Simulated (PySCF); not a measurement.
Order these species by their calculated properties.

All species are isolated and taken at one optimised geometry, non-relativistic unless stated. Electronic properties by PySCF.

Dipoles, sizes and rotational constants follow the conformer. The torsions of the flexible species, by atom-mapped SMILES:
- `[CH2:1]=[CH:2][CH2:3][SiH2:4][AsH2:5]`: C1–C2–C3–Si4 104°, C2–C3–Si4–As5 52°, H–As5–Si4–C3 -82°, H–As5–Si4–C3 -175°
- `[CH3:1][BH:2][CH2:3][C:4]([F:5])([F:6])[F:7]`: C1–B2–C3–C4 -175°, B2–C3–C4–F5 179°
- `[F:1][C:2]([F:3])([F:4])[S:5][c:6]1[cH:7][cH:8][cH:9][n:10][cH:11]1`: F1–C2–S5–C6 61°, C2–S5–C6–C7 -91°
- `[CH3:1][CH:2]([CH3:3])[O:4][SiH2:5][GeH2:6][GeH3:7]`: C1–C2–O4–Si5 78°, C2–O4–Si5–Ge6 178°, O4–Si5–Ge6–Ge7 24°
- `[CH3:1][S:2][SiH2:3][NH2:4]`: C1–S2–Si3–N4 164°, H–N4–Si3–S2 86°, H–N4–Si3–S2 -57°

**Question.** Rank by HOMO energy, lowest first (PBE0/def2-SVPD at PBE0-D3(BJ)/def2-SVP geometries).
A. `S(C(F)(F)F)c1cccnc1` (C6H4F3NS)
B. `N=O` (HNO)
C. `C=CC[SiH2][AsH2]` (C3H9AsSi)
D. `CBCC(F)(F)F` (C3H6BF3)

**Answer.** D (-9.32 eV), A (-7.71 eV), C (-7.25 eV), B (-7.15 eV).

**Question.** Rank by static isotropic polarisability, highest first (PBE0/def2-SVPD at PBE0-D3(BJ)/def2-SVP geometries).
A. `N=O` (HNO)
B. `CBCC(F)(F)F` (C3H6BF3)
C. `C([SiH2][AsH2])C=C` (C3H9AsSi)
D. `c1c(SC(F)(F)F)cncc1` (C6H4F3NS)

**Answer.** C (100.7 au), D (97.2 au), B (54.1 au), A (14.2 au).

**Question.** Give the two extremes of that set as polarisability volumes in Å³.

**Answer.** `N=O` (HNO): 2.11 Å³; `C=CC[SiH2][AsH2]`: 14.93 Å³.

**Question.** Rank by HOMO–LUMO gap, lowest first (PBE0/def2-SVPD at PBE0-D3(BJ)/def2-SVP geometries).
A. `CBCC(F)(F)F` (C3H6BF3)
B. `C=CC[SiH2][AsH2]` (C3H9AsSi)
C. `N=O` (HNO)
D. `FC(F)(F)Sc1cccnc1` (C6H4F3NS)

**Answer.** C (4.26 eV), D (6.09 eV), B (7.14 eV), A (8.05 eV).

**Question.** Rank by dipole moment, lowest first (PBE0/def2-SVPD at PBE0-D3(BJ)/def2-SVP geometries).
A. `FC(F)(F)Sc1cccnc1` (C6H4F3NS)
B. `CBCC(F)(F)F` (C3H6BF3)
C. `O=N` (HNO)
D. `C=CC[SiH2][AsH2]` (C3H9AsSi)

**Answer.** D (0.62 D), C (1.68 D), A (2.54 D), B (2.97 D).

**Question.** By how much do the two ends of that ranking differ?

**Answer.** By 2.35 D, between `CBCC(F)(F)F` and `C=CC[SiH2][AsH2]`.

**Question.** Rank by smallest rotational constant, highest first (PBE0-D3(BJ)/def2-SVP).
A. `CC(C)O[SiH2][GeH2][GeH3]` (C3H14Ge2OSi)
B. `CBCC(F)(F)F` (C3H6BF3)
C. `S([SiH2]N)C` (CH7NSSi)
D. `N=O` (HNO)
E. `FC(F)(F)Sc1cccnc1` (C6H4F3NS)

**Answer.** D (40.452 GHz), C (2.024 GHz), B (1.379 GHz), E (0.581 GHz), A (0.412 GHz).

**Question.** Rank by electronic spatial extent ⟨r²⟩ about the centre of nuclear charge, lowest first (PBE0/def2-SVPD at PBE0-D3(BJ)/def2-SVP geometries).
A. `FC(F)(F)Sc1cccnc1` (C6H4F3NS)
B. `C(C(F)(F)F)BC` (C3H6BF3)
C. `N=O` (HNO)
D. `C(C=C)[SiH2][AsH2]` (C3H9AsSi)

**Answer.** C (51 bohr²), B (901 bohr²), D (1190 bohr²), A (1939 bohr²).

**Question.** By how much do the two ends of that ranking differ?

**Answer.** By 1888 bohr², between `FC(F)(F)Sc1cccnc1` and `N=O` (HNO).

Wall times: TDDFT PBE0/def2-SVPD (4 runs, 3 to 15 atoms), 4.2 s to 2.2 min each; PBE0-D3(BJ)/def2-SVP geometry optimisation (5 runs, 3 to 21 atoms), 3.1 s to 13 min each. They ran on 1 to 2 threads of various Arm Neoverse and Intel Xeon processors (where recorded). The times give a sense of scale, and aren't a controlled comparison. Some hosts were shared with other jobs, which can slow a run.
